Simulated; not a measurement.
A run for the program: U-CCSD(T)/cc-pVTZ on O2, 2S+1 = 3, a point of a bond scan (R = 3.854 Å).

Input:
```yaml
crystal:
  periodic: [false, false, false]
  atoms:
    - {symbol: O, position_ang: [-0.00000000, -0.00000000, -0.60212117]}
    - {symbol: O, position_ang: [0.00000000, 0.00000000, 3.25145432]}
basis:
  gaussian:
    orbitals: cc-pVTZ
magnetization: {spin_polarized: true, initial_magnetization: 2}
correlation: {method: ccsd_t, electrons: outside_noble_gas}
scf: {omitted_lower_state_checks: [cluster_reference]}
```

The log:

```
Functional definition: HF
[...]
these checks for a lower state are left out or cut short: cluster_reference
integrals: 0.04 GiB planned
359 factors; integrals over basis functions are off by at most 2.0e-4 eV
mean field: 0.09 GiB planned
mean field evaluation 1: about -4054.3151 eV, gradient 8.5e0 eV
mean field evaluation 2: about -4054.3158 eV, gradient 8.5e0 eV
mean field evaluation 4: about -4054.8429 eV, gradient 8.1e-1 eV
mean field evaluation 8: about -4054.8481 eV, gradient 3.8e-2 eV
mean field evaluation 16: about -4057.7707 eV, gradient 1.0e1 eV
mean field evaluation 32: about -4070.4873 eV, gradient 2.1e-1 eV
mean field evaluation 64: about -4070.4880 eV, gradient 3.2e-7 eV
mean field evaluation 96: about -4067.9936 eV, gradient 1.1e0 eV
mean field evaluation 128: about -4063.1649 eV, gradient 1.4e0 eV
mean field evaluation 160: about -4063.1622 eV, gradient 7.7e-6 eV
mean field evaluation 192: about -4070.4875 eV, gradient 8.0e-6 eV
mean field evaluation 224: about -4070.4875 eV, gradient 2.3e-5 eV
mean field evaluation 256: about -4070.4875 eV, gradient 2.8e-3 eV
mean field evaluation 288: about -4070.4875 eV, gradient 3.2e-6 eV
mean field evaluation 320: about -4070.4875 eV, gradient 3.5e-5 eV
mean field evaluation 352: about -4070.4837 eV, gradient 2.9e-1 eV
mean field evaluation 384: about -4070.4841 eV, gradient 2.2e-2 eV
mean field evaluation 416: about -4070.4878 eV, gradient 9.3e-2 eV
mean field evaluation 448: about -4070.4872 eV, gradient 1.3e-2 eV
mean field evaluation 480: about -4070.4873 eV, gradient 3.1e-2 eV
mean field evaluation 512: about -4070.4867 eV, gradient 2.5e-3 eV
mean field evaluation 544: about -4070.4830 eV, gradient 1.8e-6 eV
mean field evaluation 576: about -4063.1790 eV, gradient 8.7e-1 eV
mean field evaluation 608: about -4054.8482 eV, gradient 2.7e-3 eV
mean field -4070.48795944 eV, -149.5876734337 hartree, gradient 1.3e-10 eV, S^2 3.015499; 26 other end points of the search recorded, 0 dependent functions left out
2 core orbitals not correlated
reference -4070.48795944 eV, -149.5876734337 hartree; 7, 5 occupied and 51, 53 virtual orbitals, 359 factors
second order -7.74668161 eV of doubles, -0.00000000 eV of singles
coupled cluster: 0.15 GiB planned
cycle   1  -8.47531674 eV  change   -7.3e-1 eV  update   4.3e-2
cycle   2  -8.70740561 eV  change   -2.3e-1 eV  update   2.3e-2
cycle   3  -8.75662464 eV  change   -4.9e-2 eV  update   1.8e-2
cycle   4  -8.83840653 eV  change   -8.2e-2 eV  update   1.5e-2
cycle   5  -8.91579256 eV  change   -7.7e-2 eV  update   9.5e-3
cycle   6  -8.93897788 eV  change   -2.3e-2 eV  update   4.3e-3
cycle   7  -8.94506995 eV  change   -6.1e-3 eV  update   1.1e-3
cycle   8  -8.94492762 eV  change    1.4e-4 eV  update   2.6e-4
cycle   9  -8.94476383 eV  change    1.6e-4 eV  update   8.9e-5
cycle  10  -8.94482822 eV  change   -6.4e-5 eV  update   4.1e-5
cycle  11  -8.94485509 eV  change   -2.7e-5 eV  update   2.2e-5
cycle  12  -8.94484601 eV  change    9.1e-6 eV  update   1.3e-5
cycle  13  -8.94484790 eV  change   -1.9e-6 eV  update   9.3e-6
coupled cluster: 0.15 GiB planned
perturbative correction -0.37745993 eV, -0.0138713967 hartree
WARN: the results are in doubt because among natural orbitals the method converges to other amplitudes
Total energy: -4079.81026728 eV, -149.9302619278 hartree
In doubt: among natural orbitals the method converges to other amplitudes
Checks for a lower state left out: cluster_reference
```

The run converged. Its determinant has ⟨S²⟩ = 3.02, a mixture of spin states.

Warnings raised: other amplitudes.

Cost: around 14 core-seconds (rough).
